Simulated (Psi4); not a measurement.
**BCl (SMILES [B]Cl) at CCSD(T)/STO-3G (sweep point 1)**

What is the energy change on altering one bond length of BCl at CCSD(T)/STO-3G (sweep point 1)? 

The results are computed with Psi4 1.11.

## Step 1: The structure to begin with

The species is BCl (2 atoms), meant as a singlet with charge 0. As SMILES, `[B]Cl`. The coordinates come from a GFN2-xTB relaxation.

Bond lengths: B1–Cl2 1.579 Å.

## Step 2: A single-point energy at CCSD(T)/STO-3G (sweep point 1)

Contents of calc.dat:

```
memory 1.6 GB

molecule {
  0 1
  B      0.000000     0.000000     0.000000
  Cl     0.000000     0.000000     1.578530
  symmetry c1
}

set {
  basis           STO-3G
  reference       rhf
  puream          true
  scf_type        pk
  num_frozen_docc 6
}

energy('ccsd(t)')
```

Run with:

```console
$ psi4 calc.dat calc.out -n 1
```

calc.out:

```text
[...]
  Running in c1 symmetry.
[...]
  Nuclear repulsion =   28.494905327709958
[...]
  Multiplicity = 1
[...]
  Nalpha       = 11
  Nbeta        = 11
[...]
    Number of basis functions: 14
[...]
   @RHF iter   1:  -478.81649252840822   -6.35919e-01   7.29261e-03 DIIS/ADIIS
[...]
   @RHF iter   8:  -478.82550056557625   -1.59162e-12   1.18551e-09 DIIS
[...]
    Orbital Energies [Eh]
    ---------------------
    Doubly Occupied:
       1A   -103.781660     2A    -10.463099     3A     -7.907143
       4A     -7.901265     5A     -7.901265     6A     -7.407649
       7A     -1.120245     8A     -0.611274     9A     -0.491396
      10A     -0.491396    11A     -0.284501
[...]
  @RHF Final Energy:  -478.82550056557625
   => Energetics <=
    Nuclear Repulsion Energy =             28.4949053277099580
    One-Electron Energy =                -717.9190239433270335
    Two-Electron Energy =                 210.5986180500408409
    Total Energy =                       -478.8255005655762488
[...]
 Multipole Moments:
 ------------------------------------------------------------------------------------
     Multipole            Electronic (a.u.)      Nuclear  (a.u.)        Total (a.u.)
 ------------------------------------------------------------------------------------
 L = 1.  Multiply by 2.5417464519 to convert [e a0] to [Debye]
 Dipole X            :          0.0000000            0.0000000            0.0000000
 Dipole Y            :         -0.0000000            0.0000000           -0.0000000
 Dipole Z            :         -0.5870100            0.7989079            0.2118980
 Magnitude           :                                                    0.2118980
[...]
      * MP2 total energy                      = -478.865013862336468
[...]
      * CCSD total energy                     = -478.886163674782949
[...]
      * CCSD(T) total energy                  = -478.888376837904275
[...]
```

Wall time 2.5 s (1 thread of AMD EPYC 9R45 (Zen 5), shared host); peak memory 0.18 GiB.

## Step 3: The distorted shape at the same level

Contents of calc.inp:

```
memory 1600 MB

molecule system {
  0 1
  B      0.000000     0.000000    -0.315670
  Cl     0.000000     0.000000     1.578530
  symmetry c1
}

set puream true
set scf_type pk
set num_frozen_docc 6

result, w = energy("ccsd(t)/STO-3G", return_wfn=True)
```

Run with:

```console
$ psi4 -n 1 calc.inp calc.out
```

calc.out:

```text
[...]
  Running in c1 symmetry.
[...]
  Nuclear repulsion =   23.746205736960192
[...]
  Multiplicity = 1
[...]
  Nalpha       = 11
  Nbeta        = 11
[...]
    Number of basis functions: 14
[...]
   @RHF iter   1:  -478.82026533471844   -1.00804e+00   1.09117e-02 ADIIS/DIIS
[...]
   @RHF iter   8:  -478.84937055209156   -3.41061e-12   9.94581e-09 DIIS
[...]
    Orbital Energies [Eh]
    ---------------------
    Doubly Occupied:
       1A   -103.663855     2A    -10.352642     3A     -7.795581
       4A     -7.791752     5A     -7.791752     6A     -7.454156
       7A     -1.008657     8A     -0.550028     9A     -0.407077
      10A     -0.407077    11A     -0.319752
[...]
  @RHF Final Energy:  -478.84937055209156
   => Energetics <=
    Nuclear Repulsion Energy =             23.7462057369601922
    One-Electron Energy =                -710.1064951205451052
    Two-Electron Energy =                 207.5109188314933704
    Total Energy =                       -478.8493705520915569
[...]
 Multipole Moments:
 ------------------------------------------------------------------------------------
     Multipole            Electronic (a.u.)      Nuclear  (a.u.)        Total (a.u.)
 ------------------------------------------------------------------------------------
 L = 1.  Multiply by 2.5417464519 to convert [e a0] to [Debye]
 Dipole X            :          0.0000000            0.0000000            0.0000000
 Dipole Y            :          0.0000000            0.0000000            0.0000000
 Dipole Z            :         -1.5424117            0.9586713           -0.5837404
 Magnitude           :                                                    0.5837404
[...]
      * MP2 total energy                      = -478.889169388411631
[...]
      * CCSD total energy                     = -478.913642997847148
[...]
      * CCSD(T) total energy                  = -478.916261291745229
[...]
```

Run time: 2.8 s. Hardware: 1 thread of AMD EPYC 9R45 (Zen 5), shared host; peak memory 0.18 GiB.

## Step 4: Outcome

At CCSD(T)/STO-3G (sweep point 1), 6 core orbitals frozen:

```
                                                          quantity          value
                                         first shape: total energy  -478.88838 Eh
                  first shape: HOMO energy (Hartree–Fock orbitals)       -7.74 eV
                  first shape: LUMO energy (Hartree–Fock orbitals)        7.08 eV
                first shape: HOMO–LUMO gap (Hartree–Fock orbitals)       14.82 eV
          first shape: correlation energy (6 core orbitals frozen)      -62.9 mEh
                                       first shape: (T) correction      -2.21 mEh
                                        first shape: T1 diagnostic          0.013
                                     distorted shape: total energy  -478.91626 Eh
              distorted shape: HOMO energy (Hartree–Fock orbitals)       -8.70 eV
              distorted shape: LUMO energy (Hartree–Fock orbitals)        5.75 eV
            distorted shape: HOMO–LUMO gap (Hartree–Fock orbitals)       14.45 eV
      distorted shape: correlation energy (6 core orbitals frozen)      -66.9 mEh
                                   distorted shape: (T) correction      -2.62 mEh
                                    distorted shape: T1 diagnostic          0.017
energy change with the B1–Cl2 bond stretched from 1.579 to 1.894 Å      -0.759 eV
```

**Reading.** With the B1–Cl2 bond stretched from 1.579 to 1.894 Å the energy falls by 0.76 eV (73.2 kJ/mol). The first shape isn't relaxed at this level, so the change isn't measured from a minimum. The minimal basis adds a large error of its own. The triples (first shape) make up 3.5 % of the correlation energy. The triples (distorted shape) make up 3.9 % of the correlation energy.
